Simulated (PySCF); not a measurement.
Screening by computed properties: pick the candidate that meets the target.

Species are written as SMILES; each is one conformer at its optimised geometry, gas phase, non-relativistic unless stated. Electronic properties by PySCF.

The conformers computed, where there is a choice (atom-mapped SMILES and torsion angles):
- `[O:1]=[CH:2][O:3][c:4]1[cH:5][cH:6][n:7][cH:8][cH:9]1`: O1–C2–O3–C4 0°, C2–O3–C4–C5 179°
- `[CH3:1][CH2:2]/[CH:3]=[CH:4]/[B:5]([O:6][CH3:7])[O:8][CH3:9]`: C1–C2–C3–C4 -124°, C3–C4–B5–O6 -1°, C4–B5–O6–C7 180°, C4–B5–O8–C9 -1°
- `[CH3:1]/[CH:2]=[CH:3]\[CH2:4][B:5]([O:6][CH3:7])[O:8][CH3:9]`: C2–C3–C4–B5 104°, C3–C4–B5–O6 3°, C4–B5–O6–C7 179°, C4–B5–O8–C9 1°
- `[CH3:1][C:2]([CH3:3])([CH3:4])[B:5]1[O:6][CH2:7][CH2:8][O:9]1`: C1–C2–B5–O6 -147°
- `[CH2:1]=[C:2]([CH2:3][CH3:4])[B:5]([O:6][CH3:7])[O:8][CH3:9]`: C1–C2–C3–C4 121°, C1–C2–B5–O6 142°, C2–B5–O6–C7 180°, C2–B5–O8–C9 -5°
- `[O:1]=[C:2]([OH:3])[c:4]1[cH:5][cH:6][cH:7][cH:8][n:9]1`: O1–C2–C4–C5 0°, H–O3–C2–O1 0°
- `[CH2:1]=[CH:2][C@@H:3]([C:4](=[O:5])[NH:6][CH3:7])[CH:8]([Cl:9])[Cl:10]`: C1–C2–C3–C4 126°, C2–C3–C4–O5 63°, C3–C4–N6–C7 180°, C2–C3–C8–Cl9 178°
- `[O:1]=[N+:2]([O-:3])[c:4]1[cH:5][cH:6][cH:7][cH:8][cH:9]1`: O1–N2–C4–C5 177°

Question: Wanted: vertical ionisation energy between 9.5 eV and 10.4 eV (ΔSCF wB97X-D/def2-SVPD) and HOMO energy below -9.8 eV (wB97X-D/def2-SVPD), at PBE0-D3(BJ)/def2-SVP geometries. Which candidate meets both?
A. `N#C/C=C/F`
B. `CC(C)(C)B1OCCO1`
C. `c1c(OC=O)ccnc1`
D. `C/C=C\CB(OC)OC`
E. `CC/C=C/B(OC)OC`

Answer: B. Computed values:
```csv
species,vertical ionisation energy,HOMO energy
C/C=C\CB(OC)OC,8.56 eV,-8.38 eV
CC/C=C/B(OC)OC,9.22 eV,-9.11 eV
c1c(OC=O)ccnc1,9.71 eV,-9.58 eV
CC(C)(C)B1OCCO1,10.14 eV,-9.93 eV
N#C/C=C/F,10.73 eV,-10.19 eV
```

Question: Wanted: electronic spatial extent ⟨r²⟩ about the centre of nuclear charge above 1400 bohr² (wB97X-D/def2-SVPD) and lowest singlet excitation above 6.5 eV (TDDFT wB97X-D/def2-SVPD), at PBE0-D3(BJ)/def2-SVP geometries. Which candidate meets both?
A. `CC(C)(C)B1OCCO1`
B. `O=C(O)c1ccccn1`
C. `O=[N+]([O-])c1ccccc1`
D. `c1c(OC=O)ccnc1`
E. `N#C/C=C/F`
F. `C=C[C@@H](C(=O)NC)C(Cl)Cl`
G. `C=C(CC)B(OC)OC`

Answer: G. Computed values:
```
                  species  electronic spatial extent ⟨r²⟩ about the centre of nuclear charge  lowest singlet excitation
                N#C/C=C/F                                                          475 bohr²                    6.39 eV
     O=[N+]([O-])c1ccccc1                                                         1115 bohr²                    4.08 eV
           O=C(O)c1ccccn1                                                         1133 bohr²                    4.44 eV
           c1c(OC=O)ccnc1                                                         1169 bohr²                    5.11 eV
          CC(C)(C)B1OCCO1                                                         1324 bohr²                    7.47 eV
           C=C(CC)B(OC)OC                                                         1439 bohr²                    6.59 eV
C=C[C@@H](C(=O)NC)C(Cl)Cl                                                         2180 bohr²                    5.74 eV
```

Question: Wanted: static isotropic polarisability between 60 au and 90 au (wB97X-D/def2-SVPD) and dipole moment below 3.3 D (wB97X-D/def2-SVPD), at PBE0-D3(BJ)/def2-SVP geometries. Which candidate meets both?
A. `C(/CC)=C\B(OC)OC`
B. `O=COc1ccncc1`
C. `C=C[C@@H](C(=O)NC)C(Cl)Cl`
D. `O=[N+]([O-])C1=CC=CC=C1`
E. `N#C/C=C/F`
F. `C=C(CC)B(OC)OC`

Answer: B. Computed values:
```
                  species  static isotropic polarisability  dipole moment
                N#C/C=C/F                          42.5 au         2.95 D
             O=COc1ccncc1                          81.3 au         2.51 D
  O=[N+]([O-])C1=CC=CC=C1                          84.8 au         4.65 D
           C=C(CC)B(OC)OC                          95.3 au         1.19 D
         C(/CC)=C\B(OC)OC                          98.6 au         1.03 D
C=C[C@@H](C(=O)NC)C(Cl)Cl                         111.5 au         3.68 D
```

Timing: 9 timed runs behind this (TDDFT wB97X-D/def2-SVPD; inputs of 7 to 22 atoms) needed 21 s to 17 min of wall time each (median 3.7 min), on one thread of various Arm Neoverse and Intel Xeon processors (where recorded). Some hosts were shared, so the times are rough.
